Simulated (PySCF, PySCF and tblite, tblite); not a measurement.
# C₄H₄O: telling isomers apart by computed NMR

Aim: see whether computed shieldings tell isomers of C₄H₄O apart.

Computed with tblite 0.8.0 (tight binding) and PySCF 2.14.0 (DFT, with response routines of our own); each step states its level. Atoms count from 0 throughout.

## 1. The molecule as given

9 atoms, charge 0, multiplicity 1; geometry from: MMFF94s geometry. This is the first candidate.

Bonds of the start (Å): C0–C1 1.31, C0–H5 1.07, C0–H6 1.09, C1–C2 1.28, C2–C3 1.47, C2–H7 1.09, C3–H8 1.12, C3–O4 1.22.

## 2. GFN2-xTB relaxation, isomer A, conformer 1

What the job is given:

```
{"job": {"xc": "GFN2-xTB", "basis": "xTB", "kind": "relax"}, "charge": 0, "multiplicity": 1}
C      1.744700     0.539400     0.538000
C      0.569100     0.388200    -0.027600
C     -0.577500     0.228100    -0.576500
C     -1.512000    -0.816000    -0.145700
O     -2.609200    -0.976400    -0.653600
H      2.605400     0.028100     0.151400
H      1.859400     1.208400     1.384600
H     -0.912800     0.873500    -1.385300
H     -1.153600    -1.467400     0.689600
```

Launch:

```sh
> OMP_NUM_THREADS=1 python ens_run.py task.json out
```

The driver reads the study from task.json and runs its stages one after another.

What it wrote:

```text
step      E/eV     max force
  0    -396.37616    3.178
  1    -396.29245    5.580
  2    -396.42950    0.318
  3    -396.43216    0.235
  4    -396.43418    0.192
  5    -396.43577    0.106
  6    -396.43624    0.068
  7    -396.43696    0.060
  8    -396.43706    0.025
  9    -396.43706    0.025
 10    -396.43707    0.049
 11    -396.43710    0.019
 12    -396.43713    0.023
 13    -396.43714    0.016
 14    -396.43715    0.014
 15    -396.43718    0.017
 16    -396.43721    0.029
 17    -396.43727    0.037
 18    -396.43733    0.028
 19    -396.43737    0.017
 20    -396.43740    0.016
 21    -396.43743    0.022
 22    -396.43745    0.019
 23    -396.43746    0.009
 24    -396.43746    0.004
 25    -396.43747    0.004
```

The energy fell by 0.061 eV, and the atoms moved 0.02 Å (root mean square).

## 3. Shieldings, isomer A, conformer 1: B3LYP/pcSseg-1 in chloroform

What the job is given:

```
{"job": {"xc": "B3LYP", "basis": "pcSseg-1", "solvent": "chloroform", "kind": "nmr", "pop": true}, "charge": 0, "multiplicity": 1}
C      1.730992     0.539007     0.534979
C      0.581491     0.400290    -0.031607
C     -0.591069     0.232853    -0.584859
C     -1.518594    -0.810312    -0.153711
O     -2.606971    -0.998926    -0.633083
H      2.608413     0.028090     0.172634
H      1.869736     1.182170     1.388972
H     -0.925278     0.869037    -1.393448
H     -1.135158    -1.436214     0.674944
```

What it wrote:

```text
coarse grid: 7912 points
cycle   1  E = -229.8008367283  dE =  7.691e-01  |g| = 7.917e-01  |ddm| = 2.967e+00
cycle   2  E = -229.3887386533  dE =  4.121e-01  |g| = 1.636e+00  |ddm| = 3.301e+00
cycle   3  E = -229.9160774946  dE = -5.273e-01  |g| = 1.493e-01  |ddm| = 2.623e+00
cycle   4  E = -229.9213040558  dE = -5.227e-03  |g| = 5.360e-02  |ddm| = 2.038e-01
cycle   5  E = -229.9219613746  dE = -6.573e-04  |g| = 2.245e-02  |ddm| = 5.763e-02
cycle   6  E = -229.9220778894  dE = -1.165e-04  |g| = 4.871e-03  |ddm| = 1.599e-02
cycle   7  E = -229.9220828674  dE = -4.978e-06  |g| = 1.561e-03  |ddm| = 3.721e-03
final grid: 77528 points
cycle   8  E = -229.9733623360  dE = -1.508e-05  |g| = 6.208e-03  |ddm| = 2.067e-02
cycle   9  E = -229.9733442931  dE =  1.804e-05  |g| = 1.160e-02  |ddm| = 1.723e-02
cycle  10  E = -229.9733700909  dE = -2.580e-05  |g| = 1.553e-03  |ddm| = 1.314e-02
cycle  11  E = -229.9733705778  dE = -4.869e-07  |g| = 1.768e-04  |ddm| = 1.276e-03
cycle  12  E = -229.9733705823  dE = -4.475e-09  |g| = 1.116e-04  |ddm| = 1.877e-04
cycle  13  E = -229.9733705854  dE = -3.097e-09  |g| = 2.309e-05  |ddm| = 9.780e-05
cycle  14  E = -229.9733705855  dE = -1.306e-10  |g| = 5.004e-06  |ddm| = 2.515e-05
converged SCF energy = -229.9733705855

GIAO shielding tensors (ppm)
atom      isotropic    diamagn.    paramagn.     s11        s22        s33       span
  0 C       98.775     261.824    -163.049      4.415    126.989    164.922    160.507
  1 C      -57.005     264.723    -321.728    -85.610    -58.646    -26.758     58.851
  2 C       80.277     257.251    -176.974     17.288     90.583    132.961    115.673
  3 C      -17.744     249.283    -267.028   -101.036    -35.937     83.741    184.777
  4 O     -323.588     398.256    -721.843   -936.011   -384.407    349.656   1285.667
  5 H       26.135      29.337      -3.202     24.792     24.876     28.736      3.945
  6 H       26.134      29.351      -3.217     24.790     24.876     28.736      3.946
  7 H       25.871      30.458      -4.587     24.310     25.428     27.876      3.566
  8 H       22.043      29.581      -7.538     20.762     21.161     24.205      3.443
```

It took 4.7 s on 1 thread of AMD EPYC 9R14, shared host.

In short: HOMO -7.31 eV, LUMO -1.82 eV; dipole 4.60 D.

## 4. Single-point energy, isomer A, conformer 1: CAM-B3LYP/def2-TZVP in chloroform

The job, as its differences from that of step 3:

```diff
@@ -1,2 +1,2 @@
-{"job": {"xc": "B3LYP", "basis": "pcSseg-1", "solvent": "chloroform", "kind": "nmr", "pop": true}, "charge": 0, "multiplicity": 1}
+{"job": {"xc": "CAM-B3LYP", "basis": "def2-TZVP", "solvent": "chloroform", "kind": "sp"}, "charge": 0, "multiplicity": 1}
 C      1.730992     0.539007     0.534979
```

What it wrote:

```text
coarse grid: 7912 points
cycle   1  E = -229.8418112941  dE =  8.748e-01  |g| = 7.998e-01  |ddm| = 2.477e+00
cycle   2  E = -229.6418496273  dE =  2.000e-01  |g| = 1.350e+00  |ddm| = 3.687e+00
cycle   3  E = -229.9671137574  dE = -3.253e-01  |g| = 5.957e-02  |ddm| = 2.678e+00
cycle   4  E = -229.9679780637  dE = -8.643e-04  |g| = 3.415e-02  |ddm| = 8.683e-02
cycle   5  E = -229.9682787582  dE = -3.007e-04  |g| = 8.635e-03  |ddm| = 4.359e-02
cycle   6  E = -229.9683013396  dE = -2.258e-05  |g| = 4.201e-03  |ddm| = 1.493e-02
cycle   7  E = -229.9683071778  dE = -5.838e-06  |g| = 1.086e-03  |ddm| = 8.819e-03
final grid: 77528 points
cycle   8  E = -229.9651640452  dE = -2.383e-05  |g| = 3.397e-03  |ddm| = 4.940e-02
cycle   9  E = -229.9651638024  dE =  2.428e-07  |g| = 3.818e-03  |ddm| = 5.443e-03
cycle  10  E = -229.9651664368  dE = -2.634e-06  |g| = 8.008e-04  |ddm| = 4.542e-03
cycle  11  E = -229.9651665434  dE = -1.066e-07  |g| = 1.697e-04  |ddm| = 6.600e-04
cycle  12  E = -229.9651665493  dE = -5.909e-09  |g| = 7.425e-05  |ddm| = 5.414e-04
cycle  13  E = -229.9651665508  dE = -1.525e-09  |g| = 1.839e-05  |ddm| = 1.361e-04
cycle  14  E = -229.9651665509  dE = -1.429e-10  |g| = 6.050e-06  |ddm| = 1.137e-04
converged SCF energy = -229.9651665509
```

It took 4.7 s on 1 thread of AMD EPYC 9R14, shared host.

Key values: HOMO -9.02 eV, LUMO -0.46 eV; dipole 4.79 D.

## 5. Averages, isomer A: properties at B3LYP/pcSseg-1 in chloroform

What the job is given:

```
{"job": {"study": "conf", "smiles": "C=C=CC=O", "search": {"seed": 5409, "n_embed": 60, "ff_keep": 14, "window": 2.5, "nmax": 6, "temps": [250, 298.15, 350], "t_ref": 298.15, "order": 0.0005}, "level": {"nmr": {"xc": "B3LYP", "basis": "pcSseg-1", "solvent": "chloroform"}, "sp": {"xc": "CAM-B3LYP", "basis": "def2-TZVP", "solvent": "chloroform"}}, "kind": "conf"}, "charge": 0, "multiplicity": 1}
C      1.730992     0.539007     0.534979
C      0.581491     0.400290    -0.031607
C     -0.591069     0.232853    -0.584859
C     -1.518594    -0.810312    -0.153711
O     -2.606971    -0.998926    -0.633083
H      2.608413     0.028090     0.172634
H      1.869736     1.182170     1.388972
H     -0.925278     0.869037    -1.393448
H     -1.135158    -1.436214     0.674944
```

What it wrote:

```text
conformer  sym    E(xTB)   E(DFT)   G(298.15 K)  weight  dipole/D
    1     Cs      0.000    0.000    0.000   1.0000    4.791

mean shielding (ppm) by class
class atoms           250 K   298.15 K      350 K
  0 C  0             98.775     98.775     98.775
  1 C  1            -57.005    -57.005    -57.005
  2 C  2             80.277     80.277     80.277
  3 C  3            -17.744    -17.744    -17.744
  4 O  4           -323.588   -323.588   -323.588
  5 H  5,6           26.134     26.134     26.134
  6 H  7             25.871     25.871     25.871
  7 H  8             22.043     22.043     22.043
```

The search (ETKDG and KDG, MMFF94s, GFN2-xTB) embedded 60 structures, kept 2 distinct ones after the force field and 1 after xTB; 1 was carried on (window 2.5 kcal/mol at the search's own energies). Energies: CAM-B3LYP/def2-TZVP in chloroform with D3(BJ).

The conformers at 298 K:

```csv
no.,group,mirror pair,ΔE xTB,ΔE DFT,ΔG,weight (%),μ (D),C1–C2–C3–O4 (°),"A, B, C (GHz)"
1,Cs,no,0.00,0.00,0.00,100.0,4.79,180,"37.57, 2.40, 2.29"
```

Energies in kcal/mol. ΔG holds xTB vibrations and rotation, symmetry numbers and mirror pairs.

Shifts against references run at the same level (1H TMS 31.81, 13C TMS 182.6 ppm of shielding), by class of atoms, at 298 K:

```csv
atoms,environment,average
C1,central carbon of an allene,239.6
C3,aldehyde carbonyl carbon,200.3
C2,terminal carbon of a cumulated C=C=C unit,102.3
C0,terminal carbon of a cumulated C=C=C unit,83.8
H8,hydrogen on an aldehyde carbonyl carbon,9.77
H7,hydrogen on a terminal carbon of a cumulated C=C=C unit,5.94
"H5, H6",hydrogen on a terminal carbon of a cumulated C=C=C unit,5.68
O4,aldehyde oxygen,-323.6 (σ)
```

Effective distances for nuclear Overhauser effects, ⟨r⁻⁶⟩^(−1/6) over all pairs of two classes (Å): H7···H8 3.10; H5···H7 3.96.

## 6. GFN2-xTB relaxation, isomer B, conformer 1

What the job is given:

```
{"job": {"xc": "GFN2-xTB", "basis": "xTB", "kind": "relax"}, "charge": 0, "multiplicity": 1}
C     -0.901300     0.477100     0.011200
C      0.419200     0.928400    -0.165400
C      1.223000    -0.203200    -0.073700
O      0.448700    -1.295900     0.119700
C     -0.842200    -0.885000     0.188900
H     -1.815600     1.076800     0.007600
H      0.769800     1.938800    -0.318000
H      2.284800    -0.370000    -0.138700
H     -1.573000    -1.661000     0.343300
```

What it wrote:

```text
step      E/eV     max force
  0    -398.45345    1.399
  1    -398.49108    0.603
  2    -398.50205    0.292
  3    -398.50844    0.191
  4    -398.50972    0.100
  5    -398.51031    0.075
  6    -398.51081    0.096
  7    -398.51122    0.070
  8    -398.51144    0.042
  9    -398.51155    0.022
 10    -398.51155    0.022
 11    -398.51158    0.012
 12    -398.51159    0.009
 13    -398.51159    0.005
 14    -398.51159    0.004
```

Relaxing gained 0.058 eV and moved the atoms by 0.02 Å on average (rms).

## 7. Shieldings, isomer B, conformer 1: B3LYP/pcSseg-1 in chloroform

What the job is given:

```
{"job": {"xc": "B3LYP", "basis": "pcSseg-1", "solvent": "chloroform", "kind": "nmr", "pop": false}, "charge": 0, "multiplicity": 1}
C     -0.904176     0.464721     0.011425
C      0.430207     0.910771    -0.156843
C      1.206411    -0.202538    -0.075934
O      0.450517    -1.293149     0.128186
C     -0.826534    -0.882149     0.180128
H     -1.790046     1.065779     0.007242
H      0.758169     1.917460    -0.315285
H      2.266636    -0.344903    -0.144135
H     -1.577624    -1.629999     0.340037
```

What it wrote:

```text
coarse grid: 7912 points
cycle   1  E = -229.9114851046  dE =  9.688e-01  |g| = 4.588e-01  |ddm| = 2.801e+00
cycle   2  E = -229.8860585305  dE =  2.543e-02  |g| = 5.992e-01  |ddm| = 7.193e-01
cycle   3  E = -229.9546062394  dE = -6.855e-02  |g| = 7.883e-02  |ddm| = 3.696e-01
cycle   4  E = -229.9555486869  dE = -9.424e-04  |g| = 3.425e-02  |ddm| = 6.017e-02
cycle   5  E = -229.9557762946  dE = -2.276e-04  |g| = 1.075e-02  |ddm| = 2.906e-02
cycle   6  E = -229.9558016070  dE = -2.531e-05  |g| = 3.626e-03  |ddm| = 1.069e-02
cycle   7  E = -229.9558046973  dE = -3.090e-06  |g| = 1.212e-04  |ddm| = 2.660e-03
final grid: 77528 points
cycle   8  E = -230.0058207561  dE = -2.570e-05  |g| = 5.015e-03  |ddm| = 2.088e-02
cycle   9  E = -230.0058169373  dE =  3.819e-06  |g| = 6.769e-03  |ddm| = 7.797e-03
cycle  10  E = -230.0058261276  dE = -9.190e-06  |g| = 1.384e-03  |ddm| = 4.461e-03
cycle  11  E = -230.0058265052  dE = -3.775e-07  |g| = 9.646e-05  |ddm| = 9.214e-04
cycle  12  E = -230.0058265058  dE = -6.727e-10  |g| = 7.246e-05  |ddm| = 1.051e-04
cycle  13  E = -230.0058265071  dE = -1.259e-09  |g| = 1.536e-05  |ddm| = 6.308e-05
cycle  14  E = -230.0058265072  dE = -5.610e-11  |g| = 1.496e-06  |ddm| = 1.169e-05
converged SCF energy = -230.0058265072

GIAO shielding tensors (ppm)
atom      isotropic    diamagn.    paramagn.     s11        s22        s33       span
  0 C       64.517     253.137    -188.620    -27.179     60.725    160.004    187.183
  1 C       64.519     253.137    -188.619    -27.175     60.728    160.004    187.179
  2 C       33.404     252.097    -218.693    -45.609     41.110    104.712    150.321
  3 O       30.923     396.933    -366.010   -118.030    -56.282    267.081    385.111
  4 C       33.401     252.101    -218.700    -45.616     41.107    104.713    150.329
  5 H       25.043      31.381      -6.339     23.362     25.627     26.139      2.777
  6 H       25.042      31.378      -6.336     23.362     25.627     26.138      2.776
  7 H       24.167      30.256      -6.089     21.394     25.464     25.641      4.247
  8 H       24.166      30.260      -6.093     21.394     25.464     25.642      4.247
```

Wall time 3.8 s (1 thread of AMD EPYC 9R14, shared host).

This run: HOMO -6.46 eV, LUMO 0.11 eV; dipole 0.70 D.

## 8. Single-point energy, isomer B, conformer 1: CAM-B3LYP/def2-TZVP in chloroform

The job, as its differences from that of step 7:

```diff
@@ -1,2 +1,2 @@
-{"job": {"xc": "B3LYP", "basis": "pcSseg-1", "solvent": "chloroform", "kind": "nmr", "pop": false}, "charge": 0, "multiplicity": 1}
+{"job": {"xc": "CAM-B3LYP", "basis": "def2-TZVP", "solvent": "chloroform", "kind": "sp"}, "charge": 0, "multiplicity": 1}
 C     -0.904176     0.464721     0.011425
```

What it wrote:

```text
coarse grid: 7912 points
cycle   1  E = -229.9676560286  dE =  1.148e+00  |g| = 4.439e-01  |ddm| = 2.388e+00
cycle   2  E = -229.9685681875  dE = -9.122e-04  |g| = 4.853e-01  |ddm| = 4.866e-01
cycle   3  E = -230.0071345149  dE = -3.857e-02  |g| = 6.353e-02  |ddm| = 2.311e-01
cycle   4  E = -230.0076446582  dE = -5.101e-04  |g| = 3.319e-02  |ddm| = 5.532e-02
cycle   5  E = -230.0078786262  dE = -2.340e-04  |g| = 7.855e-03  |ddm| = 2.415e-02
cycle   6  E = -230.0078926115  dE = -1.399e-05  |g| = 1.764e-03  |ddm| = 7.279e-03
cycle   7  E = -230.0078933784  dE = -7.669e-07  |g| = 3.413e-04  |ddm| = 1.639e-03
final grid: 77528 points
cycle   8  E = -230.0035137489  dE = -3.228e-05  |g| = 3.268e-03  |ddm| = 4.064e-02
cycle   9  E = -230.0035145186  dE = -7.697e-07  |g| = 2.740e-03  |ddm| = 4.350e-03
cycle  10  E = -230.0035160965  dE = -1.578e-06  |g| = 5.491e-04  |ddm| = 1.616e-03
cycle  11  E = -230.0035161373  dE = -4.075e-08  |g| = 2.322e-04  |ddm| = 3.564e-04
cycle  12  E = -230.0035161478  dE = -1.047e-08  |g| = 2.670e-05  |ddm| = 1.720e-04
cycle  13  E = -230.0035161479  dE = -1.890e-10  |g| = 7.863e-06  |ddm| = 3.247e-05
converged SCF energy = -230.0035161479
```

Run time: 5 s. Hardware: 1 thread of AMD EPYC 9R14, shared host.

Key values: HOMO -7.90 eV, LUMO 1.41 eV; dipole 0.74 D.

## 9. Averages, isomer B: properties at B3LYP/pcSseg-1 in chloroform

What the job is given:

```
{"job": {"study": "conf", "smiles": "c1ccoc1", "search": {"seed": 5409, "n_embed": 60, "ff_keep": 14, "window": 2.5, "nmax": 6, "temps": [250, 298.15, 350], "t_ref": 298.15, "order": 0.0005}, "level": {"nmr": {"xc": "B3LYP", "basis": "pcSseg-1", "solvent": "chloroform"}, "sp": {"xc": "CAM-B3LYP", "basis": "def2-TZVP", "solvent": "chloroform"}}, "kind": "conf"}, "charge": 0, "multiplicity": 1}
C     -0.904176     0.464721     0.011425
C      0.430207     0.910771    -0.156843
C      1.206411    -0.202538    -0.075934
O      0.450517    -1.293149     0.128186
C     -0.826534    -0.882149     0.180128
H     -1.790046     1.065779     0.007242
H      0.758169     1.917460    -0.315285
H      2.266636    -0.344903    -0.144135
H     -1.577624    -1.629999     0.340037
```

What it wrote:

```text
conformer  sym    E(xTB)   E(DFT)   G(298.15 K)  weight  dipole/D
    1     C2v     0.000    0.000    0.000   1.0000    0.739

mean shielding (ppm) by class
class atoms           250 K   298.15 K      350 K
  0 C  0,1           64.518     64.518     64.518
  1 C  2,4           33.403     33.403     33.403
  2 O  3             30.923     30.923     30.923
  3 H  5,6           25.043     25.043     25.043
  4 H  7,8           24.166     24.166     24.166
```

The search (ETKDG and KDG, MMFF94s, GFN2-xTB) embedded 60 structures, kept 1 distinct ones after the force field and 1 after xTB; 1 was carried on (window 2.5 kcal/mol at the search's own energies). Energies: CAM-B3LYP/def2-TZVP in chloroform with D3(BJ).

Conformer by conformer (298 K):

```csv
no.,group,mirror pair,ΔE xTB,ΔE DFT,ΔG,weight (%),μ (D),"A, B, C (GHz)"
1,C2v,no,0.00,0.00,0.00,100.0,0.74,"9.70, 9.36, 4.76"
```

Energies in kcal/mol. ΔG holds xTB vibrations and rotation, symmetry numbers and mirror pairs.

Shifts against references run at the same level (1H TMS 31.81, 13C TMS 182.6 ppm of shielding), by class of atoms, at 298 K:

```csv
atoms,environment,average
"C2, C4",aromatic CH next to the ring oxygen,149.2
"C0, C1",aromatic CH,118.0
"H7, H8",hydrogen on an aromatic CH next to the ring oxygen,7.65
"H5, H6",hydrogen on an aromatic CH,6.77
O3,aromatic ring oxygen,30.9 (σ)
```

Effective distances for nuclear Overhauser effects, ⟨r⁻⁶⟩^(−1/6) over all pairs of two classes (Å): H5···H7 3.03.

## 10. GFN2-xTB relaxation, isomer C, conformer 1

What the job is given:

```
{"job": {"xc": "GFN2-xTB", "basis": "xTB", "kind": "relax"}, "charge": 0, "multiplicity": 1}
O      2.224300    -0.117500     0.392100
C      1.016900    -0.088700     0.173100
C      0.003500    -1.147000     0.073900
C     -0.991500    -0.232900    -0.168000
C     -0.061900     0.961300    -0.066600
H      0.001800    -2.227600     0.139600
H     -2.058200    -0.324000    -0.344400
H      0.093700     1.538900    -0.990500
H     -0.215100     1.643700     0.765600
```

What it wrote:

```text
step      E/eV     max force
  0    -396.91611    2.640
  1    -396.93397    3.770
  2    -397.00558    0.566
  3    -397.01154    0.514
  4    -397.01659    0.165
  5    -397.01811    0.099
  6    -397.01874    0.091
  7    -397.01963    0.082
  8    -397.02012    0.062
  9    -397.02039    0.041
 10    -397.02047    0.023
 11    -397.02047    0.023
 12    -397.02049    0.019
 13    -397.02052    0.016
 14    -397.02052    0.016
 15    -397.02053    0.013
 16    -397.02053    0.004
```

The energy fell by 0.104 eV, and the atoms moved 0.03 Å (root mean square).

## 11. Shieldings, isomer C, conformer 1: B3LYP/pcSseg-1 in chloroform

What the job is given:

```
{"job": {"xc": "B3LYP", "basis": "pcSseg-1", "solvent": "chloroform", "kind": "nmr", "pop": false}, "charge": 0, "multiplicity": 1}
O      2.207324    -0.087084     0.385511
C      1.030453    -0.118351     0.184326
C     -0.017124    -1.154267     0.066952
C     -0.969567    -0.238684    -0.158551
C     -0.051534     0.957426    -0.071438
H     -0.006492    -2.226211     0.137099
H     -2.027321    -0.297396    -0.341553
H      0.076922     1.532383    -0.987226
H     -0.229100     1.638178     0.759700
```

What it wrote:

```text
coarse grid: 7912 points
cycle   1  E = -229.8128465901  dE =  8.737e-01  |g| = 7.740e-01  |ddm| = 2.810e+00
cycle   2  E = -229.4621795868  dE =  3.507e-01  |g| = 1.554e+00  |ddm| = 2.129e+00
cycle   3  E = -229.9190394105  dE = -4.569e-01  |g| = 1.786e-01  |ddm| = 1.632e+00
cycle   4  E = -229.9264130529  dE = -7.374e-03  |g| = 4.774e-02  |ddm| = 1.714e-01
cycle   5  E = -229.9269325169  dE = -5.195e-04  |g| = 1.115e-02  |ddm| = 3.895e-02
cycle   6  E = -229.9269575190  dE = -2.500e-05  |g| = 4.537e-03  |ddm| = 1.161e-02
cycle   7  E = -229.9269622310  dE = -4.712e-06  |g| = 1.393e-03  |ddm| = 4.209e-03
final grid: 77528 points
cycle   8  E = -229.9783330868  dE = -1.564e-05  |g| = 6.642e-03  |ddm| = 1.733e-02
cycle   9  E = -229.9783110005  dE =  2.209e-05  |g| = 1.260e-02  |ddm| = 1.314e-02
cycle  10  E = -229.9783422581  dE = -3.126e-05  |g| = 1.612e-03  |ddm| = 9.325e-03
cycle  11  E = -229.9783427614  dE = -5.033e-07  |g| = 1.381e-04  |ddm| = 1.195e-03
cycle  12  E = -229.9783427625  dE = -1.122e-09  |g| = 1.176e-04  |ddm| = 1.706e-04
cycle  13  E = -229.9783427659  dE = -3.420e-09  |g| = 2.002e-05  |ddm| = 9.304e-05
cycle  14  E = -229.9783427660  dE = -9.101e-11  |g| = 6.329e-06  |ddm| = 2.261e-05
converged SCF energy = -229.9783427660

GIAO shielding tensors (ppm)
atom      isotropic    diamagn.    paramagn.     s11        s22        s33       span
  0 O     -243.170     400.397    -643.566   -746.482   -290.033    307.006   1053.488
  1 C      -15.478     248.412    -263.890    -96.408    -33.048     83.022    179.430
  2 C       34.802     254.338    -219.536    -57.929     47.896    114.439    172.368
  3 C        4.539     254.174    -249.635   -137.834    -14.763    166.214    304.047
  4 C      128.057     251.856    -123.799     96.139    139.331    148.701     52.562
  5 H       25.682      31.649      -5.967     24.718     24.983     27.345      2.628
  6 H       23.048      30.594      -7.546     17.727     25.669     25.749      8.022
  7 H       28.411      29.320      -0.909     26.111     27.419     31.703      5.592
  8 H       28.404      29.326      -0.921     26.126     27.405     31.683      5.557
```

Wall time 4.3 s (1 thread of AMD EPYC 9R14, shared host).

This run: HOMO -7.18 eV, LUMO -1.65 eV; dipole 4.08 D.

(Continued in part 2 of 3.)
